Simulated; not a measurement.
A run for the program: R-B2PLYP/def2-TZVPPD on CH4 (SMILES C). Files ending in .json are basis or fitting sets from the Basis Set Exchange.

Input:
```yaml
crystal:
  periodic: [false, false, false]
  atoms:
    - {symbol: C, position_ang: [-0.14059142, -0.06242755, -0.12195130]}
    - {symbol: H, position_ang: [-0.96647892, 0.43361270, 0.38685672]}
    - {symbol: H, position_ang: [-0.24617754, 0.07718293, -1.19688446]}
    - {symbol: H, position_ang: [0.80507662, 0.36940948, 0.20418357]}
    - {symbol: H, position_ang: [-0.15605080, -1.12819370, 0.10400600]}
basis:
  gaussian:
    orbitals: def2-TZVPPD.json
hamiltonian:
  xc: {name: B2PLYP}
magnetization: {spin_polarized: false}
correlation: {electrons: outside_noble_gas}
scf: {lower_state_search: off}
```

Task: Predict the final total energy.

Result: -40.4874 hartree.
